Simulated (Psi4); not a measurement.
**UMP2/6-31G(d) (density fitting, density fitting for correlation, spherical functions, sweep point 3) run of NS (SMILES [N]=S)**

What is the vertical doublet–quartet gap of NS at UMP2/6-31G* (density fitting, density fitting for correlation, spherical functions, sweep point 3)? 

Program for the calculation: Psi4 1.11.

13 further runs of the same task are left out: 12 that didn't finish, 1 set aside as unsound or not needed.

### Step 1. Starting point

The species is NS (2 atoms), meant as a doublet with charge 0. SMILES: `[N]=S`. Geometry: relaxed at PBE0-D4/def2-TZVP.

Bond lengths: N1–S2 1.486 Å.

### Step 2. A single-point energy at UMP2/6-31G(d) (density fitting, density fitting for correlation, spherical functions, sweep point 3)

ns.in reads:

```
memory 1600 MB

molecule mol {
  0 2
  N      0.000000     0.000000    -0.011220
  S      0.000000     0.000000     1.474400
  symmetry c1
}

set {
  basis                   6-31G*
  reference               uhf
  puream                  true
  scf_type                df
  num_frozen_docc         6
  maxiter                 100
  soscf                   true
  soscf_start_convergence 0.001
}

energy("mp2")
```

The run is started by

```
$ psi4 -i ns.in -o ns.out -n 1
```

ns.out:

```text
[...]
  Running in c1 symmetry.
[...]
  Nuclear repulsion =   39.894352253631489
[...]
  Multiplicity = 2
[...]
  Nalpha       = 12
  Nbeta        = 11
[...]
    Number of basis functions: 32
[...]
   @DF-UHF iter   1:  -451.82240308604497   -5.41376e-01   9.20029e-03 DIIS/ADIIS
[...]
   @DF-UHF iter  29:  -451.89326550643204   -2.84217e-12   9.00800e-09 SOSCF, nmicro=conv
[...]
   @S^2 Observed:                1.139076370E+00
[...]
    Orbital Energies [Eh]
    ---------------------
    Alpha Occupied:
       1A    -92.006478     2A    -15.667897     3A     -9.023295
       4A     -6.706236     5A     -6.704862     6A     -6.693234
       7A     -1.291629     8A     -0.810736     9A     -0.627984
      10A     -0.566407    11A     -0.556470    12A     -0.353281
    Alpha Virtual:
      13A      0.017590    14A      0.198458    15A      0.421345
      16A      0.493088    17A      0.520467    18A      0.638079
      19A      0.845091    20A      0.888708    21A      0.925559
      22A      0.996867    23A      0.997895    24A      1.017473
      25A      1.033039    26A      1.332357    27A      1.486973
[...]
  @DF-UHF Final Energy:  -451.89326550643204
   => Energetics <=
    Nuclear Repulsion Energy =             39.8943522536314887
    One-Electron Energy =                -702.3484130198141884
    Two-Electron Energy =                 210.5607952597506767
    Total Energy =                       -451.8932655064320443
  UHF NO Occupations:
  HONO-2 :   10  A 1.9955260
  HONO-1 :   11  A 1.7943610
[...]
 Multipole Moments:
 ------------------------------------------------------------------------------------
     Multipole            Electronic (a.u.)      Nuclear  (a.u.)        Total (a.u.)
 ------------------------------------------------------------------------------------
 L = 1.  Multiply by 2.5417464519 to convert [e a0] to [Debye]
 Dipole X            :         -0.0000000            0.0000000           -0.0000000
 Dipole Y            :          0.0000000            0.0000000            0.0000000
 Dipole Z            :          0.5879611            0.0149414            0.6029025
 Magnitude           :                                                    0.6029025
[...]
```

It took 3.3 s on 1 thread of Intel Xeon at 2.70GHz, shared host; peak memory 0.19 GiB.

### Step 3. The quartet, same level

job.in reads:

```
memory 1600 mb

molecule m {
  0 4
  N      0.000000     0.000000    -0.011220
  S      0.000000     0.000000     1.474400
  symmetry c1
}

set globals {
  basis 6-31G*
  reference uhf
  puream true
  scf_type df
  num_frozen_docc 6
  maxiter 100
}

energy_value = energy("mp2")
print_variables()
```

The run is started by

```
$ psi4 job.in job.out -n 1
```

job.out:

```text
[...]
  Running in c1 symmetry.
[...]
  Nuclear repulsion =   39.894352253631489
[...]
  Multiplicity = 4
[...]
  Nalpha       = 13
  Nbeta        = 10
[...]
    Number of basis functions: 32
[...]
   @DF-UHF iter   1:  -451.71871684942312   -4.37689e-01   7.47429e-03 DIIS/ADIIS
[...]
   @DF-UHF iter  14:  -451.78784077563165   -6.25278e-13   5.65935e-09 DIIS
[...]
   @S^2 Observed:                3.787198515E+00
[...]
    Orbital Energies [Eh]
    ---------------------
    Alpha Occupied:
       1A    -92.000738     2A    -15.710642     3A     -9.013168
       4A     -6.698349     5A     -6.696312     6A     -6.696312
       7A     -1.327467     8A     -0.921213     9A     -0.659987
      10A     -0.654650    11A     -0.654650    12A     -0.371448
      13A     -0.371448
    Alpha Virtual:
      14A      0.195430    15A      0.423691    16A      0.498230
      17A      0.498230    18A      0.619386    19A      0.753843
      20A      0.859993    21A      0.859993    22A      0.974156
      23A      0.974156    24A      1.002536    25A      1.002536
[...]
  @DF-UHF Final Energy:  -451.78784077563165
   => Energetics <=
    Nuclear Repulsion Energy =             39.8943522536314887
    One-Electron Energy =                -702.2630232662074832
    Two-Electron Energy =                 210.5808302369443368
    Total Energy =                       -451.7878407756316506
  UHF NO Occupations:
  HONO-2 :   11  A 1.0000000
  HONO-1 :   12  A 1.0000000
[...]
 Multipole Moments:
 ------------------------------------------------------------------------------------
     Multipole            Electronic (a.u.)      Nuclear  (a.u.)        Total (a.u.)
 ------------------------------------------------------------------------------------
 L = 1.  Multiply by 2.5417464519 to convert [e a0] to [Debye]
 Dipole X            :         -0.0000000            0.0000000           -0.0000000
 Dipole Y            :         -0.0000000            0.0000000           -0.0000000
 Dipole Z            :         -0.2042636            0.0149414           -0.1893222
 Magnitude           :                                                    0.1893222
[...]
```

It took 3.3 s on 1 thread of Intel Xeon at 2.70GHz, shared host; peak memory 0.19 GiB.

### Step 4. Outcome

Level: UMP2/6-31G* (density fitting, density fitting for correlation, spherical functions, sweep point 3), 6 core orbitals frozen.

| quantity | value |
| --- | --- |
| doublet: total energy | -452.12639 Eh |
| doublet: HOMO energy (Hartree–Fock orbitals) (highest over α and β) | -9.61 eV |
| doublet: LUMO energy (Hartree–Fock orbitals) (lowest over α and β) | 0.48 eV |
| doublet: correlation energy (6 core orbitals frozen) | -233.1 mEh |
| doublet: ⟨S²⟩ of the reference determinant | 1.139 |
| quartet: total energy | -452.00602 Eh |
| quartet: HOMO energy (Hartree–Fock orbitals) (highest over α and β) | -10.11 eV |
| quartet: LUMO energy (Hartree–Fock orbitals) (lowest over α and β) | -1.11 eV |
| quartet: correlation energy (6 core orbitals frozen) | -218.2 mEh |
| quartet: ⟨S²⟩ of the reference determinant | 3.787 |
| vertical energy of the quartet above the doublet | 3.276 eV |

What this shows: At this shape the quartet lies 3.28 eV (316 kJ/mol) above the doublet. ⟨S²⟩ (doublet) is 1.14 where a pure doublet has 0.75: the reference is spin-contaminated.
